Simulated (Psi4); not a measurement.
**C4H4N2 (SMILES c1cnccn1): M06-2X/cc-pVDZ**

What is the energy change on altering one bond length of C4H4N2 at M06-2X/cc-pVDZ? 

Program for the calculation: Psi4 1.11.

## 1. Starting point

C4H4N2: 10 atoms, total charge 0, spin state singlet. SMILES: `c1cnccn1`. The coordinates come from a PBE0-D4/def2-TZVP relaxation.

Bond lengths: C1–C2 1.388 Å, C2–N3 1.327 Å, N3–C4 1.327 Å, C4–C5 1.388 Å, C1–N6 1.327 Å, C5–N6 1.327 Å, C1–H7 1.086 Å, C2–H8 1.086 Å, C4–H9 1.086 Å, C5–H10 1.086 Å. Some angles: C1–C2–N3 122.0°, C2–C1–N6 122.0°, C2–N3–C4 116.1°, N3–C4–C5 122.0°, C4–C5–N6 122.0°, C1–N6–C5 116.1°, C1–C2–H8 120.8°, N3–C2–H8 117.2°, C2–C1–H7 120.8°, N6–C1–H7 117.2°. A long bond or contact: C2–C5 2.645 Å.

## 2. Energy and gradient at M06-2X/cc-pVDZ

Input file c4h4n2.json:

```json
{
 "schema_name": "qcschema_input",
 "schema_version": 1,
 "molecule": {
  "schema_name": "qcschema_molecule",
  "schema_version": 2,
  "symbols": ["C", "C", "N", "C", "C", "N", "H", "H", "H", "H"],
  "geometry": [0.90064347, -1.79089345, -1.51215884, -0.94221745, -2.29998567, 0.28459275, -1.83794763, -0.52175338, 1.80790098, -0.86927402, 1.77161824, 1.51310371, 0.9735869, 2.28071046, -0.28345892, 1.86950606, 0.50247818, -1.80676715, 1.60891282, -3.27413948, -2.74142569, -1.71095803, -4.19141254, 0.49548619, -1.57754337, 3.25486428, 2.74237055, 1.74232749, 4.17213734, -0.49454133],
  "molecular_charge": 0,
  "molecular_multiplicity": 1,
  "fix_symmetry": "c1",
  "fix_com": true,
  "fix_orientation": true
 },
 "driver": "gradient",
 "model": {
  "method": "m06-2x",
  "basis": "cc-pVDZ"
 },
 "keywords": {
  "puream": true,
  "e_convergence": 1e-09,
  "d_convergence": 1e-08,
  "scf_type": "pk",
  "dft_radial_points": 99,
  "dft_spherical_points": 590
 }
}
```

Run with:

```sh
$ psi4 --qcschema c4h4n2.json -n 1 --memory 1600MB
```

stdout:

```text
Psi4 1.11 release

gradient() will perform analytic gradient computation.

   => Loading Basis Set <=

    Name: CC-PVDZ
    Role: ORBITAL
    Keyword: BASIS

         ---------------------------------------------------------
                                   SCF
                              RKS Reference
                        1 Threads,   1525 MiB Core
         ---------------------------------------------------------

  ==> Geometry <==

    Molecular point group: c1
    Full point group: C1

    Geometry (in Bohr), charge = 0, multiplicity = 1:

       Center              X                  Y                   Z               Mass
    ------------   -----------------  -----------------  -----------------  -----------------
         C            0.900643470000    -1.790893450000    -1.512158840000    12.000000000000
         C           -0.942217450000    -2.299985670000     0.284592750000    12.000000000000
         N           -1.837947630000    -0.521753380000     1.807900980000    14.003074004430
         C           -0.869274020000     1.771618240000     1.513103710000    12.000000000000
         C            0.973586900000     2.280710460000    -0.283458920000    12.000000000000
         N            1.869506060000     0.502478180000    -1.806767150000    14.003074004430
         H            1.608912820000    -3.274139480000    -2.741425690000     1.007825032230
         H           -1.710958030000    -4.191412540000     0.495486190000     1.007825032230
         H           -1.577543370000     3.254864280000     2.742370550000     1.007825032230
         H            1.742327490000     4.172137340000    -0.494541330000     1.007825032230

  Running in c1 symmetry.

  Rotational constants: A =      0.21645  B =      0.20053  C =      0.10410 [cm^-1]
  Rotational constants: A =   6489.05342  B =   6011.81058  C =   3120.82110 [MHz]
  Nuclear repulsion =  209.929167630657332

  Charge       = 0
  Multiplicity = 1
  Electrons    = 42
  Nalpha       = 21
  Nbeta        = 21

  ==> Algorithm <==

  SCF Algorithm Type is PK.
  DIIS enabled.
  MOM disabled.
  Fractional occupation disabled.
  Guess Type is SAD.
  Energy threshold   = 1.00e-09
  Density threshold  = 1.00e-08
  Integral threshold = 1.00e-12

  ==> Primary Basis <==

  Basis Set: CC-PVDZ
    Blend: CC-PVDZ
    Number of shells: 48
    Number of basis functions: 104
    Number of Cartesian functions: 110
    Spherical Harmonics?: true
    Max angular momentum: 2

  ==> DFT Potential <==

   => LibXC <=

    Version 7.1.2

   => Composite Functional: M06-2X <=

    Deriv               =              1
    GGA                 =           TRUE
    Meta                =           TRUE

    Exchange Hybrid     =           TRUE
    MP2 Hybrid          =          FALSE

   => Exchange Functionals <=

    1.0000   XC_HYB_MGGA_X_M06_2X

   => Exact (HF) Exchange <=

    0.5400               HF

   => Correlation Functionals <=

    1.0000   XC_MGGA_C_M06_2X

   => LibXC Density Thresholds  <==

    XC_MGGA_C_M06_2X:  1.00E-12
    XC_HYB_MGGA_X_M06_2X:  1.00E-15

   => Molecular Quadrature <=

    Radial Scheme          =       TREUTLER
    Pruning Scheme         =           NONE
    Nuclear Scheme         =       TREUTLER

    Blocking Scheme        =         OCTREE
    BS radius alpha        =              1
    Pruning alpha          =              1
    Radial Points          =             99
    Spherical Points       =            590
    Total Points           =         543918
    Total Blocks           =           3861
    Max Points             =            256
    Max Functions          =            104
    Weights Tolerance      =       1.00E-15

  ==> Integral Setup <==

  Using in-core PK algorithm.
   Calculation information:
      Number of atoms:                  10
      Number of AO shells:              48
      Number of primitives:            152
      Number of atomic orbitals:       110
      Number of basis functions:       104

      Integral cutoff                 1.00e-12
      Number of threads:                 1

  Performing in-core PK
  Using 29817060 doubles for integral storage.
  We computed 684799 shell quartets total.
  Whereas there are 692076 unique shell quartets.

  ==> DiskJK: Disk-Based J/K Matrices <==

    J tasked:                  Yes
    K tasked:                  Yes
    wK tasked:                  No
    Memory [MiB]:              892
    Schwarz Cutoff:          1E-12

  Cached 6.7% of DFT collocation blocks in 0.246 [GiB].

  Minimum eigenvalue in the overlap matrix is 1.7243336125E-03.
  Reciprocal condition number of the overlap matrix is 3.0770446879E-04.
    Using symmetric orthogonalization.

  ==> Pre-Iterations <==

  SCF Guess: Superposition of Atomic Densities via on-the-fly atomic UHF (no occupation information).

   -------------------------
    Irrep   Nso     Nmo
   -------------------------
     A        104     104
   -------------------------
    Total     104     104
   -------------------------

  ==> Iterations <==

                        Total Energy        Delta E     RMS |[F,P]|

   @RKS iter SAD:  -263.92813385451171   -2.63928e+02   0.00000e+00
   @RKS iter   1:  -264.10708768896359   -1.78954e-01   4.47973e-03 DIIS/ADIIS
   @RKS iter   2:  -264.16939071008784   -6.23030e-02   3.44774e-03 DIIS/ADIIS
   @RKS iter   3:  -264.23025107198873   -6.08604e-02   6.28579e-04 DIIS/ADIIS
   @RKS iter   4:  -264.23189126710582   -1.64020e-03   2.29076e-04 DIIS/ADIIS
   @RKS iter   5:  -264.23213109929645   -2.39832e-04   3.41316e-05 DIIS
   @RKS iter   6:  -264.23213749576928   -6.39647e-06   3.18671e-06 DIIS
   @RKS iter   7:  -264.23213757402800   -7.82587e-08   4.47737e-07 DIIS
   @RKS iter   8:  -264.23213757561444   -1.58644e-09   1.21128e-07 DIIS
   @RKS iter   9:  -264.23213757565725   -4.28031e-11   9.19325e-08 DIIS
   @RKS iter  10:  -264.23213757570528   -4.80327e-11   7.14930e-09 DIIS
  Energy and wave function converged.

  ==> Post-Iterations <==

   Electrons on quadrature grid:
      Ntotal   =   42.0000007764 ; deviation = 7.764e-07

    Orbital Energies [Eh]
    ---------------------

    Doubly Occupied:

       1A    -14.778169     2A    -14.778132     3A    -10.596274
       4A    -10.596244     5A    -10.595535     6A    -10.595525
       7A     -1.102325     8A     -1.022043     9A     -0.880314
      10A     -0.748517    11A     -0.746363    12A     -0.609436
      13A     -0.589576    14A     -0.561196    15A     -0.505546
      16A     -0.505314    17A     -0.450516    18A     -0.393251
      19A     -0.387704    20A     -0.331352    21A     -0.311262

    Virtual:

      22A     -0.009753    23A      0.010321    24A      0.116559
      25A      0.131809    26A      0.162900    27A      0.170608
      28A      0.186605    29A      0.216253    30A      0.313253
      31A      0.341722    32A      0.343864    33A      0.432400
      34A      0.465022    35A      0.482458    36A      0.489687
      37A      0.493511    38A      0.542503    39A      0.543860
      40A      0.569456    41A      0.577831    42A      0.591756
      43A      0.612400    44A      0.629120    45A      0.677035
      46A      0.737098    47A      0.750341    48A      0.754593
      49A      0.808564    50A      0.888533    51A      0.907576
      52A      0.911977    53A      0.912047    54A      0.928048
      55A      0.951061    56A      0.961609    57A      1.009943
      58A      1.013944    59A      1.077018    60A      1.088307
      61A      1.127338    62A      1.200058    63A      1.207902
      64A      1.231526    65A      1.232218    66A      1.306720
      67A      1.388158    68A      1.415275    69A      1.535674
      70A      1.586319    71A      1.597603    72A      1.614027
      73A      1.616790    74A      1.662302    75A      1.673854
      76A      1.681087    77A      1.688186    78A      1.727987
      79A      1.733559    80A      1.789713    81A      1.860253
      82A      1.866981    83A      1.944479    84A      1.971791
      85A      1.996168    86A      2.021591    87A      2.083864
      88A      2.184484    89A      2.190870    90A      2.226414
      91A      2.243733    92A      2.276951    93A      2.423268
      94A      2.493775    95A      2.561953    96A      2.570711
      97A      2.572246    98A      2.600296    99A      2.815839
     100A      2.866070   101A      2.898163   102A      2.906556
     103A      2.991766   104A      3.452672

    Final Occupation by Irrep:
              A
    DOCC [    21 ]
    NA   [    21 ]
    NB   [    21 ]

  @RKS Final Energy:  -264.23213757570528

   => Energetics <=

    Nuclear Repulsion Energy =            209.9291676306573322
    One-Electron Energy =                -771.4392473162134820
    Two-Electron Energy =                 315.1009367083524353
    DFT Exchange-Correlation Energy =     -17.8229945985016371
    Empirical Dispersion Energy =           0.0000000000000000
    VV10 Nonlocal Energy =                  0.0000000000000000
    Total Energy =                       -264.2321375757052806

Computation Completed

Properties will be evaluated at   0.000000,   0.000000,   0.000000 [a0]

Properties computed using the SCF density matrix

 Multipole Moments:

 ------------------------------------------------------------------------------------
     Multipole            Electronic (a.u.)      Nuclear  (a.u.)        Total (a.u.)
 ------------------------------------------------------------------------------------

 L = 1.  Multiply by 2.5417464519 to convert [e a0] to [Debye]
 Dipole X            :         -0.6601370            0.6600813           -0.0000557
 Dipole Y            :          0.4047373           -0.4047793           -0.0000420
 Dipole Z            :         -0.0223495            0.0222987           -0.0000508
 Magnitude           :                                                    0.0000863

 ------------------------------------------------------------------------------------

	total time  =         56 seconds =       0.93 minutes

         ------------------------------------------------------------
                                   SCF GRAD
         ------------------------------------------------------------

  ==> Geometry <==

    Molecular point group: c1
    Full point group: C1

    Geometry (in Bohr), charge = 0, multiplicity = 1:

       Center              X                  Y                   Z               Mass
    ------------   -----------------  -----------------  -----------------  -----------------
         C            0.900643470000    -1.790893450000    -1.512158840000    12.000000000000
         C           -0.942217450000    -2.299985670000     0.284592750000    12.000000000000
         N           -1.837947630000    -0.521753380000     1.807900980000    14.003074004430
         C           -0.869274020000     1.771618240000     1.513103710000    12.000000000000
         C            0.973586900000     2.280710460000    -0.283458920000    12.000000000000
         N            1.869506060000     0.502478180000    -1.806767150000    14.003074004430
         H            1.608912820000    -3.274139480000    -2.741425690000     1.007825032230
         H           -1.710958030000    -4.191412540000     0.495486190000     1.007825032230
         H           -1.577543370000     3.254864280000     2.742370550000     1.007825032230
         H            1.742327490000     4.172137340000    -0.494541330000     1.007825032230

  Nuclear repulsion =  209.929167630657332

  ==> Basis Set <==

  Basis Set: CC-PVDZ
    Blend: CC-PVDZ
    Number of shells: 48
    Number of basis functions: 104
    Number of Cartesian functions: 110
    Spherical Harmonics?: true
    Max angular momentum: 2

  ==> DirectJKGrad: Integral-Direct SCF Gradients <==

    Gradient:                    1
    J tasked:                  Yes
    K tasked:                  Yes
    wK tasked:                  No
    Integrals threads:           1
    Schwarz Cutoff:          1E-12

  ==> DFT Potential <==

   => LibXC <=

    Version 7.1.2

   => Composite Functional: M06-2X <=

    Deriv               =              1
    GGA                 =           TRUE
    Meta                =           TRUE

    Exchange Hybrid     =           TRUE
    MP2 Hybrid          =          FALSE

   => Exchange Functionals <=

    1.0000   XC_HYB_MGGA_X_M06_2X

   => Exact (HF) Exchange <=

    0.5400               HF

   => Correlation Functionals <=

    1.0000   XC_MGGA_C_M06_2X

   => LibXC Density Thresholds  <==

    XC_MGGA_C_M06_2X:  1.00E-12
    XC_HYB_MGGA_X_M06_2X:  1.00E-15

   => Molecular Quadrature <=

    Radial Scheme          =       TREUTLER
    Pruning Scheme         =           NONE
    Nuclear Scheme         =       TREUTLER

    Blocking Scheme        =         OCTREE
    BS radius alpha        =              1
    Pruning alpha          =              1
    Radial Points          =             99
    Spherical Points       =            590
    Total Points           =         543918
    Total Blocks           =           3861
    Max Points             =            256
    Max Functions          =            104
    Weights Tolerance      =       1.00E-15

  -Total Gradient:
     Atom            X                  Y                   Z
    ------   -----------------  -----------------  -----------------
       1       -0.000039646005     0.002040832975     0.000696626785
       2        0.000106754582     0.002117507704     0.000558027262
       3        0.007433206117     0.002077490403    -0.007224244318
       4        0.000046909642    -0.002069364023    -0.000741067006
       5       -0.000157869031    -0.002120188448    -0.000491611681
       6       -0.007397498504    -0.002050295799     0.007212676522
       7       -0.001791912798     0.003443762637     0.003008741703
       8        0.001932248310     0.004455863372    -0.000624972310
       9        0.001794360681    -0.003444866065    -0.003007788443
      10       -0.001926589194    -0.004450725157     0.000613592341

	total time  =         16 seconds =       0.27 minutes

    Psi4 run time: 0:01:11.40
```

It took 73 s on 1 thread of Intel Xeon Platinum 8488C (Sapphire Rapids), shared host; peak memory 0.75 GiB.

(Continued in part 2 of 2.)
